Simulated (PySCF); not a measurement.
# CH2O (SMILES [CH2][O]) at 4 levels

Aim: a comparison of 4 runs (UB3LYP/STO-6G, UPBE0/STO-6G, UMP2/STO-6G, UCCSDT/STO-6G) of CH2O. The job is set up through a Python script.

The calculation is run with PySCF 2.14.0.

8 further runs of the same task are left out: 8 set aside as unsound or not needed.

## 1. The structure to begin with

The species is CH2O (4 atoms), meant as a triplet with charge 0. As SMILES, `[CH2][O]`. The C1–H3 distance was set to 3.088 Å, away from the relaxed value. At this shape a bond of the SMILES string is far longer than usual.

Bond lengths: C1–O2 1.274 Å, C1–H4 1.103 Å. Angles: O2–C1–H4 116.8°.

## 2. The energy at UB3LYP/STO-6G (run 1)

The input, geometry.xyz:

```xyz
4
CH2O
C      1.863488    -0.843248    -0.119688
O      2.781068    -0.136768     0.412002
H     -0.951980     0.417180    -0.270270
H      1.737208    -1.867968     0.268362
```

The input, input.py:

```python
from pyscf import gto, dft

mol = gto.M(
    atom='geometry.xyz',
    basis='sto-6g',
    max_memory=1860,
    verbose=4,
    spin=2,
)

mf = dft.UKS(mol)
mf.xc = 'b3lyp'
mf.grids.level = 5
mf.conv_tol = 1e-10
mf.kernel()
if not mf.converged:
    mf = mf.newton().run(mf.mo_coeff, mf.mo_occ)

etot = mf.e_tot
print('E = %.10f Eh' % etot)
```

The run is started by

```
$ OMP_NUM_THREADS=1 python input.py
```

Output:

```text
PySCF version 2.14.0

[... 53 lines left out ...]
WARN: HOMO -0.120652199057335 >= LUMO -0.155668653531848
[... 46 lines left out ...]
converged SCF energy = -113.873629694852  <S^2> = 2.0011171  2S+1 = 3.0007446
E = -113.8736296949 Eh
```

It took 3.6 s on 1 thread of Arm Neoverse V1, shared host; peak memory 0.18 GiB.

## 3. A single-point energy at UPBE0/STO-6G (run 2)

The input, calc.py:

```python
from pyscf import gto, dft

mol = gto.M(
    atom='C 1.863488 -0.843248 -0.119688; O 2.781068 -0.136768 0.412002; H -0.951980 0.417180 -0.270270; H 1.737208 -1.867968 0.268362',
    spin=2,
    basis='sto-6g',
    verbose=3,
    max_memory=1860,
)

calc0 = dft.UKS(mol)
calc0.xc = 'pbe0'
calc0.conv_tol = 1e-10
calc0.grids.level = 5
calc0.kernel()
if not calc0.converged:
    calc0 = calc0.newton().run(calc0.mo_coeff, calc0.mo_occ)

e_tot = calc0.e_tot
print(f'total energy: {e_tot:.8f} hartree')
```

The run is started by

```
$ OMP_NUM_THREADS=1 python calc.py
```

Output:

```text
WARN: HOMO -0.11596157075385 >= LUMO -0.147904309158003

converged SCF energy = -113.757364782878  <S^2> = 2.0016524  2S+1 = 3.0011014
total energy: -113.75736478 hartree
```

It took 3.3 s on 1 thread of Arm Neoverse V1, shared host; peak memory 0.17 GiB.

Run 3 isn't shown in full; the table further down has it.

## 4. A single-point energy at UCCSDT/STO-6G (run 4)

The input, job.py:

```python
from pyscf import gto, scf, cc

molecule = gto.Mole()
molecule.atom = '''
C      3.521482    -1.593508    -0.226178
O      5.255457    -0.258454     0.778571
H     -1.798981     0.788356    -0.510736
H      3.282847    -3.529948     0.507131
'''
molecule.verbose = 4
molecule.charge = 0
molecule.max_memory = 1860
molecule.spin = 2
molecule.unit = 'bohr'
molecule.basis = 'sto-6g'
molecule.build()

calc0 = scf.UHF(molecule)
calc0.conv_tol = 1e-10
calc0.kernel()
if not calc0.converged:
    calc0 = calc0.newton().run(calc0.mo_coeff, calc0.mo_occ)

mycc = cc.CCSDT(calc0, frozen=2)
mycc.kernel()
energy = mycc.e_tot
print('Final energy', energy)
```

The run is started by

```
$ OMP_NUM_THREADS=1 python job.py
```

Output:

```text
PySCF version 2.14.0

[... 158 lines left out ...]
converged SCF energy = -113.27096378362  <S^2> = 2.0078667  2S+1 = 3.0052399
[... 21 lines left out ...]
WARN: A large `blksize_v_aab` is being used, which may cause large memory consumption
[... 34 lines left out ...]
UCCSDT converged
[... 3 lines left out ...]
Final energy -113.42859603802854
```

It took 1.4 s on 1 thread of Arm Neoverse V1, shared host; peak memory 0.1 GiB.

## 5. All runs side by side

| run | level | integration grid | frozen core orbitals | energy (Eh) | dipole moment (D) of the reference | HOMO energy (eV) | LUMO energy (eV) | wall time |
| --- | --- | --- | --- | --- | --- | --- | --- | --- |
| 1 | UB3LYP/STO-6G | 5 | – | -113.873630 | 1.08 | -3.88 | 0.31 | 3.6 s |
| 2 | UPBE0/STO-6G | 5 | – | -113.757365 | 1.11 | -4.17 | 0.73 | 3.3 s |
| 3 | UMP2/STO-6G | – | 2 | -113.404529 | 1.40 | -8.96 | 5.93 | 0.87 s |
| 4 | UCCSDT/STO-6G | – | 2 | -113.428596 | 1.40 | -8.96 | 5.93 | 1.4 s |

## 6. What came out

```
                                                         quantity          value
                                              run 4: total energy  -113.42860 Eh
                      run 4: dipole moment (Hartree–Fock density)         1.40 D
run 4: HOMO energy (Hartree–Fock orbitals) (highest over α and β)       -8.96 eV
 run 4: LUMO energy (Hartree–Fock orbitals) (lowest over α and β)        5.93 eV
               run 4: correlation energy (2 core orbitals frozen)     -157.6 mEh
                         run 4: ⟨S²⟩ of the reference determinant          2.008
                                             run 4: T1 diagnostic          0.034
```

**Reading.** Totals of different functionals can't be ranked against each other. In runs 1, 2, 3, 4 the basis is minimal, so the values are rough. All runs together took 9.2 s, the longest 3.6 s.
